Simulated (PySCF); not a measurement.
# MP2/6-311++G(2d,2p) run of [BSiNH5]− (SMILES BN[SiH2-])

What is the vertical singlet–triplet gap of [BSiNH5]− at MP2/6-311++G(2d,2p)? The job is set up through a Python script.

The results are computed with PySCF 2.14.0.

### Step 1. The structure to begin with

[BSiNH5]− has 8 atoms, charge -1, and is taken as a singlet. As SMILES, `BN[SiH2-]`. Geometry: relaxed at GFN2-xTB. This is one conformer, not always the lowest.

Bond lengths: B1–N2 1.361 Å, N2–Si3 1.805 Å, B1–H4 1.188 Å, B1–H5 1.204 Å, N2–H6 1.011 Å, Si3–H7 1.495 Å, Si3–H8 1.515 Å. Angles: B1–N2–Si3 129.7°, B1–N2–H6 118.1°, Si3–N2–H6 112.1°, N2–B1–H4 120.0°, N2–B1–H5 121.4°, N2–Si3–H7 100.9°, N2–Si3–H8 97.1°, H4–B1–H5 118.6°, H7–Si3–H8 98.7°.

### Step 2. A single-point energy at MP2/6-311++G(2d,2p)

calc.py

```python
from pyscf import gto, scf, mp

mol = gto.M(
    atom=[
    ('B', (-0.512940, 1.034250, -0.713740)),
    ('N', (-0.251440, 0.223910, 0.347480)),
    ('Si', (0.129150, -1.539690, 0.385180)),
    ('H', (-0.507680, 0.589930, -1.815460)),
    ('H', (-0.761340, 2.202590, -0.564570)),
    ('H', (-0.288020, 0.625650, 1.274290)),
    ('H', (1.264390, -1.603920, -0.586060)),
    ('H', (0.927900, -1.532720, 1.672890)),
],
    basis='6-311++g(2d,2p)',
    max_memory=1860,
    charge=-1,
    verbose=3,
)

hf = scf.RHF(mol)
hf.conv_tol = 1e-10
hf.kernel()
if not hf.converged:
    hf = hf.newton().run(hf.mo_coeff, hf.mo_occ)

pt = mp.MP2(hf, frozen=7).run()
energy = pt.e_tot
print('E(%s) = %.9f' % ('MP2', energy))
```

The run is started by

```console
$ OMP_NUM_THREADS=1 python calc.py
```

The program printed:

```text
converged SCF energy = -371.023923595168
E(RMP2) = -371.442628412954  E_corr = -0.418704817785717
E(SCS-RMP2) = -371.448991919785  E_corr = -0.425068324616865
E(MP2) = -371.442628413
```

Run time: 8.1 s. Hardware: 1 thread of Arm Neoverse V1, shared host; peak memory 0.56 GiB.

### Step 3. The triplet at the same level

run.py

```python
from pyscf import gto, scf, mp

system = gto.Mole()
system.atom = '''
B     -0.512940     1.034250    -0.713740
N     -0.251440     0.223910     0.347480
Si     0.129150    -1.539690     0.385180
H     -0.507680     0.589930    -1.815460
H     -0.761340     2.202590    -0.564570
H     -0.288020     0.625650     1.274290
H      1.264390    -1.603920    -0.586060
H      0.927900    -1.532720     1.672890
'''
system.verbose = 3
system.basis = '6-311++g(2d,2p)'
system.spin = 2
system.charge = -1
system.max_memory = 1860
system.build()

mf = scf.UHF(system)
mf.conv_tol = 1e-10
mf.kernel()
if not mf.converged:
    mf = mf.newton().run(mf.mo_coeff, mf.mo_occ)

pt = mp.MP2(mf, frozen=7).run()
energy = pt.e_tot
print('Final energy', energy)
```

The run is started by

```console
$ OMP_NUM_THREADS=1 python run.py
```

The program printed:

```text
WARN: HOMO 0.0313036315045468 >= LUMO -0.145576009558127

converged SCF energy = -370.943671684762  <S^2> = 2.0068393  2S+1 = 3.0045561
E(UMP2) = -371.339971605149  E_corr = -0.396299920386721
E(SCS-UMP2) = -371.343207099633  E_corr = -0.399535414870797
Final energy -371.33997160514895
```

Run time: 41 s. Hardware: 1 thread of Arm Neoverse V1, shared host; peak memory 0.83 GiB.

### Step 4. What came out

Level: MP2/6-311++G(2d,2p), 7 core orbitals frozen.

| quantity | value |
| --- | --- |
| singlet: total energy | -371.44263 Eh |
| singlet: HOMO energy (Hartree–Fock orbitals) | -1.55 eV |
| singlet: LUMO energy (Hartree–Fock orbitals) | 4.36 eV |
| singlet: HOMO–LUMO gap (to an unbound level, set by the basis) | 5.91 eV |
| singlet: correlation energy (7 core orbitals frozen) | -418.7 mEh |
| triplet: total energy | -371.33997 Eh |
| triplet: HOMO energy (Hartree–Fock orbitals) (highest over α and β) | 1.67 eV |
| triplet: LUMO energy (Hartree–Fock orbitals) (lowest over α and β) | 3.65 eV |
| triplet: correlation energy (7 core orbitals frozen) | -396.3 mEh |
| triplet: ⟨S²⟩ of the reference determinant | 2.007 |
| vertical energy of the triplet above the singlet | 2.793 eV |

**Reading.** At this shape the triplet lies 2.79 eV (64 kcal/mol) above the singlet. Mulliken charges (triplet) of the mean-field density run from -0.70 on B1 to +0.89 on Si3; in a basis this large or diffuse they mean little. The HOMO (triplet) lies at positive energy, 1.67 eV: the electron is unbound at this level or held by a compact basis; values depend on the basis.
